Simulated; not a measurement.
Input (wB97M-V/def2-TZVPD):

Input:
```yaml
crystal:
  periodic: [false, false, false]
  atoms:
    - {symbol: C, position_ang: [-0.02784272, 0.07672693, 0.05477787]}
    - {symbol: C, position_ang: [-0.08889168, 0.83888068, 1.33004228]}
    - {symbol: C, position_ang: [-0.01253030, -0.71527917, 1.30288250]}
    - {symbol: C, position_ang: [0.75721562, 0.00668667, -1.21024639]}
    - {symbol: C, position_ang: [-0.77765176, 0.01327665, -1.22694930]}
    - {symbol: H, position_ang: [0.91531343, 1.23209040, 1.56079430]}
    - {symbol: H, position_ang: [-0.90142096, -1.28826233, 1.58274551]}
    - {symbol: H, position_ang: [0.91258719, -1.26192393, 1.51820960]}
    - {symbol: H, position_ang: [1.25888284, -0.91323288, -1.50845941]}
    - {symbol: H, position_ang: [1.26283121, 0.90616505, -1.55641461]}
    - {symbol: H, position_ang: [-1.27312957, -0.91059355, -1.51956341]}
    - {symbol: H, position_ang: [-1.27685927, 0.91400673, -1.58035391]}
basis:
  gaussian:
    orbitals: def2-TZVPD
hamiltonian:
  xc: {name: wB97M-V}
total_charge: -1
output: {forces: true}
```

End of the output:

```
reference -5294.74794937 eV, -194.5783982302 hartree; 19, 19 occupied and 229, 229 virtual orbitals, 1227 factors
Total energy: -5294.74794937 eV, -194.5783982302 hartree
Atom 0 at    -0.027843     0.076727     0.054778 Å, force    -0.029417     0.003254    -0.123059 eV/Å
Atom 1 at    -0.088892     0.838881     1.330042 Å, force     0.084307    -0.043985    -0.018866 eV/Å
Atom 2 at    -0.012530    -0.715279     1.302882 Å, force    -0.037499    -0.105255     0.045310 eV/Å
Atom 3 at     0.757216     0.006687    -1.210246 Å, force     0.011421     0.043162    -0.001251 eV/Å
Atom 4 at    -0.777652     0.013277    -1.226949 Å, force    -0.003821    -0.002006     0.006128 eV/Å
Atom 5 at     0.915313     1.232090     1.560794 Å, force    -0.045605    -0.041369    -0.026898 eV/Å
Atom 6 at    -0.901421    -1.288262     1.582746 Å, force     0.042349     0.071158    -0.033831 eV/Å
Atom 7 at     0.912587    -1.261924     1.518210 Å, force    -0.026377     0.084142    -0.009142 eV/Å
Atom 8 at     1.258883    -0.913233    -1.508459 Å, force    -0.039178     0.017629     0.060632 eV/Å
Atom 9 at     1.262831     0.906165    -1.556415 Å, force    -0.039908    -0.017278     0.021895 eV/Å
Atom 10 at    -1.273130    -0.910594    -1.519563 Å, force     0.036909     0.013766     0.029862 eV/Å
Atom 11 at    -1.276859     0.914007    -1.580354 Å, force     0.046819    -0.023218     0.049220 eV/Å
Dipole moment:     0.337247    -0.628747    -0.906675 e Å
```

It need not be the lowest isomer of its formula. Whether it binds its extra electron was not tested at this geometry.
